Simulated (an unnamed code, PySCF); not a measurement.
System: CH3NO, charge 0, singlet. CH3NO (SMILES O=CN).
B3LYP-D3(BJ)/def2-TZVP minimum from the unnamed code:
```xyz
6

N     -1.0698     0.1943     0.1075
C      0.2724     0.3136    -0.0479
O      1.0507    -0.6113    -0.0819
H     -1.4767    -0.7220     0.2042
H     -1.6667     1.0020     0.1281
H      0.5920     1.3678    -0.1427
```
Charge 0, spin multiplicity 1.

Quantity: enthalpy of formation at 298 K (by atomisation, with ideal-gas terms from PySCF's Hessian at B3LYP-D3(BJ)/def2-TZVP and the atoms' measured values of the G2/97 table; no spin-orbit terms), in kcal/mol. Radicals and triplets start from unrestricted determinants; spin-orbit coupling is neglected. CBS(X,Y): correlation extrapolated as X^-3, Hartree-Fock from the larger set (Q,5: extrapolated as (X+1)exp(-9√X)). A bracket is a step between two methods taken in the basis named. Functionals run without relativity, which enters their misses. Double hybrids freeze cores in their MP2 part. 'core' is core correlation in cc-pwCVTZ, 'X2C' scalar relativity in cc-pVTZ-DK, both at CCSD(T). Where a partner has so few electrons that a lower coupled-cluster level is exact, that level stands in.

Measured: -46.3 kcal/mol, -193.9 kJ/mol (CRC Handbook, as tabulated in the package chemicals); atomic spin-orbit terms, which the calculations lack, would raise the computed values.

Problem. How far off this value is PBE/def2-TZVPD (unnamed code), in which direction, and which of these levels come nearer: r2SCAN/def2-TZVPD, B3LYP/def2-TZVPD, PBE0/def2-TZVPD, wB97M-V/def2-TZVPD, B2PLYP/def2-TZVPD, CCSD(T)/CBS(cc-pVQZ,cc-pV5Z) + core + X2C, CCSD(T)/CBS(cc-pVQZ,cc-pV5Z) + [CCSDT(Q) - CCSD(T)]/cc-pVDZ + core + X2C?

Solution. PBE gives -68.3 kcal/mol, 22.0 kcal/mol below it. Errors of the others: r2SCAN/def2-TZVPD (unnamed code) 0.6; B3LYP/def2-TZVPD (unnamed code) -0.3; PBE0/def2-TZVPD (unnamed code) -0.5; wB97M-V/def2-TZVPD (unnamed code) -1.7; B2PLYP/def2-TZVPD (unnamed code) 5.2; CCSD(T)/CBS(cc-pVQZ,cc-pV5Z) + core + X2C (unnamed code) 1.1; CCSD(T)/CBS(cc-pVQZ,cc-pV5Z) + [CCSDT(Q) - CCSD(T)]/cc-pVDZ + core + X2C (unnamed code) 0.2 kcal/mol. Nearer than PBE: r2SCAN/def2-TZVPD, B3LYP/def2-TZVPD, PBE0/def2-TZVPD, wB97M-V/def2-TZVPD, B2PLYP/def2-TZVPD, CCSD(T)/CBS(cc-pVQZ,cc-pV5Z) + core + X2C, CCSD(T)/CBS(cc-pVQZ,cc-pV5Z) + [CCSDT(Q) - CCSD(T)]/cc-pVDZ + core + X2C.
